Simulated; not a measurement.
# PS: test of scalar relativity, by script

Aim: a test of scalar relativity, for PS, run from a script.

All numbers are computed with an electronic-structure code, driven from Python. The levels of theory stand in the script.

### Step 1. The system

Bond lengths: P1–S2 2.050 Å.

The script holds or builds the structure itself.

### Step 2. The script

Contents of x2c.py:

```python
'''PS with and without the spin-free two-component Hamiltonian.'''

import dft
import numpy as np


def main() -> None:
    ps = (
        dft.Crystal.molecule()
        .atom('P', (0.0, 0.0, 0.0))
        .atom('S', (0.0, 0.0, 2.05))
    )

    calculation = (
        ps.calculation()
        .functional('PBE')
        .spin('collinear', total=1)
        .forces()  # eV per angstrom
    )
    # a set contracted for a scalar-relativistic Hamiltonian goes with the relativistic run
    sets = {'none': 'cc-pVTZ', 'scalar': 'cc-pVTZ-DK'}
    found = {kind: calculation.basis(gaussian=basis).pseudopotentials(relativity=kind).run(threads=1, backend='cpu').report for kind, basis in sets.items()}
    for kind, each in found.items():
        dipole = 4.803205 * np.linalg.norm(each['charge_distribution']['dipole_moment_e_ang'])
        print(f'{kind:7s} E = {each["free_energy_ev"]:.4f} eV  dipole {dipole:.3f} D  largest force component {np.abs(each["forces_ev_ang"]).max():.4f} eV/A')
    print(f'relativity lowers the total energy by {found["none"]["free_energy_ev"] - found["scalar"]["free_energy_ev"]:.3f} eV')


if __name__ == '__main__':
    main()
```

### Step 3. The calls as engine input

The engine receives this input (first run):

```yaml
crystal:
  periodic: [false, false, false]
  atoms:
    - { symbol: P, position_ang: [0.0, 0.0, 0.0] }
    - { symbol: S, position_ang: [0.0, 0.0, 2.05] }
basis:
  gaussian:
    orbitals: cc-pVTZ
hamiltonian:
  xc: pbe
  pseudopotentials:
    relativity: none
magnetization:
  spin_polarized: true
  initial_magnetization: 1.0
output:
  forces: true
```

### Step 4. Launch

On the command line:

```bash
$ python x2c.py
```

Output:

```text
none    E = -20115.2205 eV  dipole 0.871 D  largest force component 2.8487 eV/A
scalar  E = -20167.3781 eV  dipole 0.873 D  largest force component 2.8361 eV/A
relativity lowers the total energy by 52.158 eV
```

It took 4 s on 1 thread of Arm Neoverse V2, shared host; peak memory 0.19 GiB.

### Step 5. What changed from run to run

The engine's inputs for the other runs:

Run 2, against run 1:

```diff
@@ -8 +8 @@
-    orbitals: cc-pVTZ
+    orbitals: cc-pVTZ-DK
@@ -12 +12 @@
-    relativity: none
+    relativity: scalar
```

### Step 6. The runs side by side

From the records of these 2 runs:

| run | basis | relativity | energy (eV) | <S²> | SCF cycles | CPU time (s) |
| --- | --- | --- | --- | --- | --- | --- |
| 1 | cc-pVTZ | none | -20115.2205 | 0.76 | 35 | 1.8 |
| 2 | cc-pVTZ-DK | scalar | -20167.3781 | 0.76 | 35 | 1.8 |

### Step 7. Summary of results

| quantity | value |
| --- | --- |
| relativistic lowering of the total energy | 52.158 eV |
| runs compared | 2 |

The total moves by -52.2 eV, nearly all in the cores, and the dipole from 0.87 to 0.87 D. What to keep in mind:
- The geometry is a force-field or estimated start, not a minimum of this method. The basis set changes with the Hamiltonian (a set recontracted for scalar relativity), and most of the change in the total lies in the cores.
- The species is open-shell (spin multiplicity 2).
- The spin state was assumed, and another may lie lower.
